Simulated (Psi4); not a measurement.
# C2F3N (SMILES [C-]#[N+]C(F)(F)F) at M06-L/def2-SVP

Aim: the vertical ionisation energy of C2F3N at M06-L/def2-SVP, from 2 runs. 

The results are computed with Psi4 1.11.

3 further runs of the same task are left out: 3 that didn't finish.

## Step 1: The system as given

The species is C2F3N (6 atoms), meant as a singlet with charge 0. As SMILES, `[C-]#[N+]C(F)(F)F`. Geometry: relaxed at PBE0-D4/def2-TZVP.

Bond lengths: C1–N2 1.169 Å, N2–C3 1.402 Å, C3–F4 1.323 Å, C3–F5 1.323 Å, C3–F6 1.323 Å. Angles: C1–N2–C3 180.0°, N2–C3–F4 110.1°, N2–C3–F5 110.1°, N2–C3–F6 110.1°, F4–C3–F5 108.8°, F4–C3–F6 108.8°, F5–C3–F6 108.8°.

## Step 2: The energy at M06-L/def2-SVP

c2f3n.json reads:

```json
{
  "schema_name": "qcschema_input",
  "schema_version": 1,
  "molecule": {
    "schema_name": "qcschema_molecule",
    "schema_version": 2,
    "symbols": ["C", "N", "C", "F", "F", "F"],
    "geometry": [1.60224209, -3.28540225, 1.71218636, 0.72559814, -1.48685541, 0.77529794, -0.32616673, 0.66886856, -0.34854109, -2.43991989, 0.06999546, -1.5428102, 1.28083747, 1.65067577, -1.99364216, -0.84259108, 2.38271788, 1.39750916],
    "molecular_charge": 0,
    "molecular_multiplicity": 1,
    "fix_symmetry": "c1",
    "fix_com": true,
    "fix_orientation": true
  },
  "driver": "energy",
  "model": {
    "method": "m06-l",
    "basis": "def2-SVP"
  },
  "keywords": {
    "puream": true,
    "e_convergence": 1e-09,
    "d_convergence": 1e-08,
    "scf_type": "pk",
    "dft_radial_points": 99,
    "dft_spherical_points": 590,
    "scf_properties": ["MAYER_INDICES", "WIBERG_LOWDIN_INDICES", "DIPOLE"]
  }
}
```

On the command line:

```sh
$ psi4 --qcschema c2f3n.json -n 1 --memory 2200MB
```

stdout:

```text
[...]
  Running in c1 symmetry.
[...]
  Nuclear repulsion =  237.787180708941122
[...]
  Multiplicity = 1
[...]
  Nalpha       = 23
  Nbeta        = 23
[...]
    Number of basis functions: 84
[...]
   @RKS iter   1:  -429.91291423066184   -1.53855e-01   7.09225e-03 DIIS/ADIIS
[...]
   @RKS iter  12:  -430.05233697538841   -7.95808e-13   2.22940e-09 DIIS
[...]
    Orbital Energies [Eh]
    ---------------------
    Doubly Occupied:
       1A    -24.578660     2A    -24.578595     3A    -24.578587
       4A    -14.263044     5A    -10.395879     6A    -10.150783
       7A     -1.330726     8A     -1.238649     9A     -1.238645
      10A     -0.963418    11A     -0.761730    12A     -0.650172
      13A     -0.607430    14A     -0.607429    15A     -0.469239
      16A     -0.469228    17A     -0.449854    18A     -0.439325
      19A     -0.439320    20A     -0.407565    21A     -0.381926
      22A     -0.381917    23A     -0.311909
[...]
  @RKS Final Energy:  -430.05233697538841
   => Energetics <=
    Nuclear Repulsion Energy =            237.7871807089411220
    One-Electron Energy =               -1064.6377721227026996
    Two-Electron Energy =                 445.8143532424653586
    DFT Exchange-Correlation Energy =     -49.0160988040922305
    Empirical Dispersion Energy =           0.0000000000000000
    VV10 Nonlocal Energy =                  0.0000000000000000
    Total Energy =                       -430.0523369753884140
[...]
 Multipole Moments:
 ------------------------------------------------------------------------------------
     Multipole            Electronic (a.u.)      Nuclear  (a.u.)        Total (a.u.)
 ------------------------------------------------------------------------------------
 L = 1.  Multiply by 2.5417464519 to convert [e a0] to [Debye]
 Dipole X            :          5.0923453           -5.2794224           -0.1870771
 Dipole Y            :        -10.4395661           10.8233120            0.3837458
 Dipole Z            :          5.4416278           -5.6415316           -0.1999038
 Magnitude           :                                                    0.4714024
[...]
```

The result, in JSON:

```text
{
 "driver": "energy",
 "model": {
  "method": "m06-l",
  "basis": "def2-SVP"
 },
 "success": true,
 "return_result": -430.0523369753884,
 "properties": {
  "calcinfo_nbasis": 84,
  "calcinfo_nmo": 84,
  "calcinfo_nalpha": 23,
  "calcinfo_nbeta": 23,
  "calcinfo_natom": 6,
  "nuclear_repulsion_energy": 237.78718070894112,
  "return_energy": -430.0523369753884,
  "scf_one_electron_energy": -1064.6377721227027,
  "scf_two_electron_energy": 445.81435324246536,
  "scf_xc_energy": -49.01609880409223,
  "scf_dipole_moment": [-0.18707710514840414, 0.3837458403885563, -0.1999037786830451],
  "scf_total_energy": -430.0523369753884,
  "scf_iterations": 12
 }
}
```

It took 20 s on 1 thread of AMD EPYC 9R45 (Zen 5), shared host; peak memory 1.2 GiB.

## Step 3: The doublet cation: energy and gradient at UM06-L/def2-SVP

input.dat reads:

```
memory 2200 MB

molecule {
  1 2
  C      0.847870    -1.738560     0.906050
  N      0.383970    -0.786810     0.410270
  C     -0.172600     0.353950    -0.184440
  F     -1.291150     0.037040    -0.816420
  F      0.677790     0.873500    -1.054990
  F     -0.445880     1.260880     0.739530
  symmetry c1
  no_reorient
  no_com
}

set {
  basis                def2-SVP
  reference            uks
  puream               true
  e_convergence        1e-09
  d_convergence        1e-08
  scf_type             pk
  dft_radial_points    99
  dft_spherical_points 590
  maxiter              100
}

e_tot, wfn = gradient('m06-l', return_wfn=True)
```

On the command line:

```sh
$ psi4 input.dat output.dat -n 1
```

output.dat, cut to the lines that bear on the results:

```text
[...]
  Running in c1 symmetry.
[...]
  Nuclear repulsion =  237.787180612646182
[...]
  Multiplicity = 2
[...]
  Nalpha       = 23
  Nbeta        = 22
[...]
    Number of basis functions: 84
[...]
   @UKS iter   1:  -429.46807611183829    2.90983e-01   7.03517e-03 ADIIS/DIIS
[...]
   @UKS iter  21:  -429.60106612268299   -3.52429e-12   4.02001e-09 DIIS
[...]
   @S^2 Observed:                7.910124195E-01
[...]
  @UKS Final Energy:  -429.60106612268299
   => Energetics <=
    Nuclear Repulsion Energy =            237.7871806126461820
    One-Electron Energy =               -1053.3318737643505756
    Two-Electron Energy =                 434.5874495510404927
    DFT Exchange-Correlation Energy =     -48.6438225220190574
    Empirical Dispersion Energy =           0.0000000000000000
    VV10 Nonlocal Energy =                  0.0000000000000000
    Total Energy =                       -429.6010661226829939
[...]
 Multipole Moments:
 ------------------------------------------------------------------------------------
     Multipole            Electronic (a.u.)      Nuclear  (a.u.)        Total (a.u.)
 ------------------------------------------------------------------------------------
 L = 1.  Multiply by 2.5417464519 to convert [e a0] to [Debye]
 Dipole X            :          6.3288930           -5.2794224            1.0494706
 Dipole Y            :        -12.9750561           10.8233119           -2.1517442
 Dipole Z            :          6.7630175           -5.6415317            1.1214858
 Magnitude           :                                                    2.6436948
[...]
  -Total Gradient:
     Atom            X                  Y                   Z
    ------   -----------------  -----------------  -----------------
       1        0.017917163691    -0.036773546850     0.019150023931
       2       -0.035118780842     0.071996421786    -0.037520583570
       3        0.041175165924    -0.084406712979     0.044005363598
       4       -0.015465081030     0.010848338466    -0.012094853545
       5        0.000226058811     0.017614202928    -0.013960077267
       6       -0.008786529091     0.020712407446     0.000283136961
[...]
```

Wall time 63 s (1 thread of AMD EPYC 9R45 (Zen 5), shared host); peak memory 1.2 GiB.

## Step 4: Outcome

Level: M06-L/def2-SVP.

| quantity | value |
| --- | --- |
| singlet C2F3N: total energy | -430.05234 Eh |
| singlet C2F3N: dipole moment | 1.20 D |
| singlet C2F3N: HOMO energy | -8.49 eV |
| singlet C2F3N: LUMO energy | -1.60 eV |
| singlet C2F3N: HOMO–LUMO gap | 6.89 eV |
| doublet cation: total energy | -429.60107 Eh |
| doublet cation: HOMO energy (highest over α and β) | -16.44 eV |
| doublet cation: LUMO energy (lowest over α and β) | -15.59 eV |
| doublet cation: ⟨S²⟩ | 0.791 |
| doublet cation: largest force on an atom | 5.333 eV/Å |
| vertical ionisation energy (to the doublet cation) | 12.280 eV |

What this shows: Removing an electron at fixed nuclei costs 12.28 eV (283 kcal/mol). −ε(HOMO) before ionisation, 8.49 eV, is 3.79 eV below this ionisation energy.
